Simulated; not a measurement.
Two isomers of C3H3NO: A = `C#COC=N`, B = `C#C/N=C/O`.

Gas-phase electronic energies from the program, PBE0-D4/def2-TZVP geometries. CBS: MP2 limit from def2 TZ/QZ plus the TZ coupled-cluster correction, frozen cores. Functionals use def2-TZVPP. B3LYP here is the variant with VWN-RPA as its local correlation; programs differ in this. Each species was taken in one conformer, which may not be the lowest.

(1) Which is lower in electronic energy at CCSD(T)/CBS, and by how much? (Estimate.)

(2) Give E(B) − E(A) in kJ/mol with MP2/def2-TZVPP, B2PLYP, B3LYP, PBE-D4, LDA (SPW92), HF/def2-TZVPP, ωB97M-V. (An estimate is asked.)

(3) Does the order hold for the free energy at 298.15 K (harmonic terms from PBE0-D4)? (Best estimate.)

Largest T1 diagnostic: 0.015.

Answers

(1) Computed: B, by 65.1 kJ/mol.

(2) Computed: MP2/def2-TZVPP -69.0, B2PLYP -70.3, B3LYP -73.0, PBE-D4 -74.4, LDA (SPW92) -77.2, HF/def2-TZVPP -70.0, ωB97M-V -66.1. None reverses the order clearly.

(3) The calculation gave: Yes: G(B) − G(A) = -63.1 kJ/mol, for one conformer each.

Leaving LDA and LC-ωPBE aside and taking each functional with its dispersion term where it has one, the values, not all of them listed here, spread over 9.1 kJ/mol, from HSE06-D4 to ωB97X-V. At CCSD(T), def2-SVP lies −3.1 kJ/mol from the extrapolated value and def2-TZVPP +1.2 kJ/mol.

Wall-clock times of runs on species here (8 atoms): PBE-D4/def2-TZVPP single point (2 runs), 0.75 to 2.6 s each; CCSD(T)/def2-SVP single point (2 runs), 1.2 to 3.7 s each; wB97M-V/def2-TZVPP single point (2 runs), 2.5 to 10 s each; PBE0-D4/def2-TZVP vibrational analysis (2 runs), 32 s to 1.8 min each. They ran on 2 to 4 threads of Arm Neoverse V1 (where recorded). Some hosts were shared, so the times are rough. The program was a development build.
